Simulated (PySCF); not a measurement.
Oxalyl fluoride, C₂F₂O₂.
Z-matrix (Å and degrees, PBE0-D3(BJ)/def2-SVP geometry), rows numbered from 1:
```
O 
C   1  1.1778
F   2  1.3171  1  124.08
C   2  1.5303  1  125.82  3   179.97
O   4  1.1779  2  125.78  1  -179.97
F   4  1.3170  2  110.12  1     0.05
```

Level of theory: PySCF, TDDFT CAM-B3LYP/def2-SVPD, vertical, gas phase, core orbitals frozen in the response.

```json
{"state": "S1", "E (eV)": "4.46", "λ (nm)": "278.1", "ν̃ (cm⁻¹)": "35960", "f": "0.0002", "symmetry": "–", "main configurations (H = HOMO, L = LUMO)": "H→L (97%)"}
{"state": "S2", "E (eV)": "5.89", "λ (nm)": "210.4", "ν̃ (cm⁻¹)": "47530", "f": "0.0000", "symmetry": "–", "main configurations (H = HOMO, L = LUMO)": "H-1→L (89%), H→L+3 (10%)"}
{"state": "S3", "E (eV)": "7.50", "λ (nm)": "165.3", "ν̃ (cm⁻¹)": "60490", "f": "0.0005", "symmetry": "–", "main configurations (H = HOMO, L = LUMO)": "H-4→L (97%)"}
{"state": "S4", "E (eV)": "8.13", "λ (nm)": "152.4", "ν̃ (cm⁻¹)": "65600", "f": "0.228", "symmetry": "Bu", "main configurations (H = HOMO, L = LUMO)": "H-2→L (92%)"}
{"state": "S5", "E (eV)": "8.27", "λ (nm)": "150.0", "ν̃ (cm⁻¹)": "66680", "f": "0.0000", "symmetry": "–", "main configurations (H = HOMO, L = LUMO)": "H-3→L (94%)"}
{"state": "S6", "E (eV)": "8.77", "λ (nm)": "141.4", "ν̃ (cm⁻¹)": "70720", "f": "0.0000", "symmetry": "–", "main configurations (H = HOMO, L = LUMO)": "H-5→L (48%), H→L+3 (41%)"}
```

The lowest singlet comes at 278 nm (430 kJ/mol) in the ultraviolet; it is dark (f under 0.0005); its leading configuration is HOMO→LUMO (97%). The most intense listed level is S4 at 8.13 eV (152 nm, f = 0.228), 3.68 eV above S1. Löwdin shares by element: HOMO oxygen 73%, carbon 16%; LUMO carbon 45%, oxygen 43%. Orbital energies (eV): HOMO-3 -13.89, HOMO-2 -13.59, HOMO-1 -13.06, HOMO -11.36, LUMO -2.26, LUMO+1 0.93, LUMO+2 1.80. Of the 6 states listed, 1 reaches f = 0.01 and 5 stay under 0.0005. The oscillator strengths of these states sum to 0.229; summed over the whole spectrum of an exact calculation they would give the number of electrons, 46 (Thomas–Reiche–Kuhn). Symmetry labels in C2h follow from the direction of the transition dipole and are given only for states with f of 0.002 or more. The window holds the lowest 6 singlets.

One conformer stands for the species.

Timing: the TDDFT CAM-B3LYP/def2-SVPD run behind this (6 atoms in its input) took 13 s of wall time on one thread (processor not recorded).
